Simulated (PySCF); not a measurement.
Gas-phase reaction: 4 CH₃OH + C₄H₈ (1-butene) = 4 CH₃OCH₃

Method: PySCF energies (xtb for GFN2) plus ideal-gas RRHO corrections (1 bar). Table values come from the NASA 1993 polynomials. † marks an energy on the PBE0/def2-TZVP geometry and frequencies; other levels use their own. MP2 and CCSD(T) freeze the core. All species are closed-shell singlets. MP2 isn't extrapolated to the basis-set limit. CCSD(T) isn't extrapolated to the basis-set limit.

```tsv
level	ΔH°(298 K), kJ
table	67.9
CCSD(T)/def2-SVP†	…
GFN2-xTB	-111.7
HF/def2-TZVP†	40.3
M06-2X/def2-TZVP†	…
MP2/def2-TZVPP†	65.5
PBE/def2-TZVP†	35.8
PBE0/def2-QZVP†	…
r2SCAN/def2-TZVP†	30.7
LDA/def2-TZVP†	-4.0
ωB97M-V/def2-TZVP†	39.1
ωB97X-V/def2-TZVP†	…
```

Some entries are withheld; supply them.


- CCSD(T)/def2-SVP†, ΔH°(298 K), kJ: 26.3
- M06-2X/def2-TZVP†, ΔH°(298 K), kJ: 25.6
- PBE0/def2-QZVP†, ΔH°(298 K), kJ: 51.8
- ωB97X-V/def2-TZVP†, ΔH°(298 K), kJ: 21.7
